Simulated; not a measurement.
**How the elastic constant C11 of zinc-blende GaN (metastable phase) moves with the method**

No measured value is used here.

| level (code) | value (GPa) | cell (Å³/atom) |
|---|---|---|
| LDA | (withheld) | 11.05 |
| PBE | 254 | 11.76 |
| PBEsol | 271 | 11.38 |
| r²SCAN | 284 | 11.37 |
| HSE06 | 287 | 11.37 |

What belongs in the gaps?


- LDA, value (GPa): 290

Each level is taken at its own relaxed cell. Cutoffs and k meshes differ between the levels. The program's density-functional and Hartree–Fock values are scalar-relativistic unless marked +SOC, with PAW data made under PBE.
